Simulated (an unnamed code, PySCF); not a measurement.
System: C₄H₉, net charge 0, doublet state. It need not be the lowest isomer of its formula. SMILES: [CH2]C(C)C
Coordinates optimised at B3LYP-D3(BJ)/def2-TZVP (unnamed code):
```
C
H 1 1.1043
C 1 1.4876 2 107.93
H 3 1.0821 1 120.81 2 85.83
H 3 1.0821 4 117.87 1 171.90
C 1 1.5330 2 106.86 3 -120.34
H 6 1.0917 1 111.17 2 62.03
H 6 1.0918 7 108.03 1 121.95
H 6 1.0925 7 107.94 8 116.65
C 1 1.5330 2 106.86 3 120.34
H 10 1.0917 1 111.17 2 -62.03
H 10 1.0918 11 108.03 1 -121.95
H 10 1.0925 11 107.94 12 -116.65
```
Charge 0, spin multiplicity 2.


Property: enthalpy of formation at 298 K (from the atomisation energy, B3LYP-D3(BJ)/def2-TZVP harmonic zero-point and thermal terms from PySCF, and the atoms' enthalpies of formation in the G2/97 table; no spin-orbit terms, and no core term in the frozen-core levels), in eV. Cores are frozen in the correlated levels unless marked. UHF or UKS for open shells. No spin-orbit coupling. Non-relativistic. 

```tsv
level	program	enthalpy of formation at 298 K (eV)
HF/6-31G	unnamed code	14.19
HF/cc-pVDZ	unnamed code	13.39
HF/def2-TZVPD	PySCF	12.91
revPBE-D3(BJ)/def2-TZVPD	unnamed code + dftd3	1.10
revPBE-D4/def2-TZVPD	unnamed code + dftd4	0.96
B3LYP-D3(BJ)/def2-TZVPD	unnamed code + dftd3	0.67
B3LYP/def2-TZVPD	unnamed code	1.06
PBE0/def2-SVP	unnamed code	0.15
PBE0-D3(BJ)/def2-TZVPD	unnamed code + dftd3	0.41
TPSSh-D3(BJ)/def2-TZVPD	PySCF + dftd3	0.29
TPSSh-D4/def2-TZVPD	PySCF + dftd4	0.29
M06-2X/def2-TZVPD	PySCF	0.93
HSE06-D4/def2-TZVPD	unnamed code + dftd4	0.40
CAM-B3LYP-D3(BJ)/def2-TZVPD	unnamed code + dftd3	0.54
LC-wPBE-D3(BJ)/def2-TZVPD	unnamed code + dftd3	0.60
B2PLYP-D3(BJ)/def2-TZVPD	unnamed code + dftd3	1.26
MP2/6-31G*	unnamed code	4.88
SCS-MP2/cc-pVDZ	unnamed code	4.08
CCSD/STO-3G	unnamed code	-2.01
CCSD(T)/aug-cc-pVDZ	unnamed code	3.84
```
